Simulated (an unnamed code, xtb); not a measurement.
One start relaxed at several levels (xtb for GFN2-xTB, else the unnamed code in def2-TZVP; correlated levels with the program's default frozen cores; the unnamed code runs restricted): SH2, start shape: bent 120.

```xyz
3

S     -0.1481    -0.3138    -0.3303
H      0.0083     1.0727    -0.6754
H      0.1397    -0.7588     1.0058
```
Charge 0, spin multiplicity 1.

Bonds are judged by distance (1.2 times the sum of covalent radii, 1.32 for bridging hydrogen, 1.5 where pieces are held stiffly; atoms across a flat four-ring of two O, N, S or halogen bridges, and doubly bridged s-block atoms, are not joined).

| level | first stationary point | lowering from it (kcal/mol) | final structure | point group | S–H bonds (Å) | lowest mode (cm⁻¹) | rough cost (core-s, shared machine) |
|---|---|---|---|---|---|---|---|
| GFN2-xTB | minimum | 0.0 | same bonds, bent, 92° | C2v | 1.327 | 1158 | - |
| HF | minimum | 0.0 | same bonds, bent, 94° | C2v | 1.327 | 1323 | 2 |
| MP2 | minimum | 0.0 | same bonds, bent, 93° | C2v | 1.336 | 1235 | 3 |
| CCSD(T) | minimum | 0.0 | same bonds, bent, 93° | C2v | ? | ? | 10 |

Task: Estimate the withheld CCSD(T) entries.

Result: 
- CCSD(T), S–H bonds (Å): 1.341
- CCSD(T), lowest mode (cm⁻¹): 1229
